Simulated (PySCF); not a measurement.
Work out the structure from these simulated measurements.

Elements present: C, H, O and P. Monoisotopic mass: 102.0235 u.

| Quantity | Value |
| --- | --- |
| Polarisability | 71.4 au [CAM-B3LYP/def2-SVPD] |
| Dipole | 3.92 D [CAM-B3LYP/def2-SVPD] |
| Rotational structure | rotational constants A, B, C: 5.918, 1.833, 1.514 GHz [GFN2-xTB] |
| 1H NMR | chemical shifts (computed TMS as zero) by class: 7.32 (1 H), 2.99 (1 H), 2.67 (1 H), 1.53 (1 H), 1.51 (3 H) ppm [GIAO PBE0/pcSseg-1] |
| 13C NMR | chemical shifts (computed TMS as zero) by class: 80.2 (1 C), 79.4 (1 C), 24.3 (1 C), 16.0 (1 C) ppm [GIAO PBE0/pcSseg-1] |
| UV, first state | lowest singlet excitation: 6.59 eV (188 nm, f = 0.000) [TDDFT CAM-B3LYP/def2-SVPD] |

Electronic properties: PySCF, gas phase, density fitting. Levels stand in brackets. One conformer (not necessarily the lowest) at the GFN2-xTB geometry, without solvent, vibrations or thermal averaging. NMR classes are plain means over equivalent atoms (diastereotopic ones count apart unless rotation or inversion swaps them), as if these changed places fast.

**Question.** Which formula fits the mass and the elements?

**Answer.** C4H7OP (calculated 102.0235). No other formula that holds each of these elements comes within 0.0003 u with a fitting electron parity and a possible valence count.

**Question.** Give a SMILES that accounts for the data.

**Answer.** Numbering: `[CH:1]#[C:2][CH2:3][P@@H:4]([CH3:5])=[O:6]`. 4 carbons fall into 4 classes; from least to most shielded: alkyne carbon [C2] (80.2 ppm), terminal alkyne carbon [C1] (79.4 ppm), sp3 carbon bound to phosphorus [C3] (24.3 ppm), sp3 carbon bound to phosphorus [C5] (16.0 ppm). Hydrogen classes from least to most shielded: 1 H on a phosphoryl phosphorus, P4 (7.32 ppm), 1 H on an sp3 carbon bound to phosphorus, C3 (2.99 ppm), 1 H on an sp3 carbon bound to phosphorus, C3 (2.67 ppm), 1 H on a terminal alkyne carbon, C1 (1.53 ppm), 3 H on an sp3 carbon bound to phosphorus, C5 (1.51 ppm). The optimised geometry has point group C1 and is an asymmetric top. Structure: `C#CC[P@@H](C)=O`. Computed isomers that give other values at the same levels: `CO[C@H](C)C#P` (13C chemical shifts (computed TMS as zero) by class: 187.2 (1 C), 76.1 (1 C), 58.5 (1 C), 26.7 (1 C) ppm); `O=[P@H]1C=CCC1` (13C chemical shifts (computed TMS as zero) by class: 156.9 (1 C), 136.7 (1 C), 31.7 (1 C), 30.2 (1 C) ppm); `C=PCC(C)=O` (13C chemical shifts (computed TMS as zero) by class: 204.9 (1 C), 192.9 (1 C), 48.6 (1 C), 35.1 (1 C) ppm). The assignments are read from this structure; whether some other isomer fits the data as well wasn't checked. The mirror image fits equally.

The values belong to the conformer `[CH:1]#[C:2][CH2:3][P@@H:4]([CH3:5])=[O:6]`: C2–C3–P4–C5 55°.

Wall-clock times with 13 atoms in the input: PBE0/pcSseg-1 NMR shielding (4 runs), 12 to 46 s each; TDDFT CAM-B3LYP/def2-SVPD, 47 s. They ran on one thread of Arm Neoverse V2 (where recorded). The times give a sense of scale, and aren't a controlled comparison. Some hosts were shared, so the times are rough.
